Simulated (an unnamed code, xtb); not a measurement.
Dimer: CH4O (SMILES CO) (first 6 atoms) with CH4O (SMILES CO); geometry from B3LYP-D3(BJ)/def2-TZVP.
(charge 0, multiplicity 1):
```xyz
12

C      0.6797     0.1544    -0.0606
O     -0.5137     0.2117     0.7240
H      1.0178    -0.8747    -0.2069
H      1.4433     0.6947     0.4946
H      0.5400     0.6363    -1.0319
H     -1.2129    -0.2705     0.2708
C      0.4891     0.1779     4.1591
O      0.3879    -0.8580     3.2013
H      1.0877     1.0234     3.7975
H      0.9830    -0.2352     5.0391
H     -0.4929     0.5586     4.4653
H     -0.0373    -0.5000     2.4055
```

Interaction energies are E(AB) − E(A) − E(B) at the monomers' geometry in the complex; basis-set methods are counterpoise corrected.

Codes used: unnamed code; xtb for the GFN methods. Each number belongs to the level named beside it.

Q: One of these levels gives -3.87 kcal/mol for the interaction energy. Which one is it?
(A) HF/aug-cc-pVDZ
(B) BLYP/def2-TZVPPD
(C) SVWN5/def2-TZVPPD
(D) GFN-FF

A: B, BLYP/def2-TZVPPD. The others give -5.47 (GFN-FF), -3.39 (HF/aug-cc-pVDZ), -8.72 (SVWN5/def2-TZVPPD)
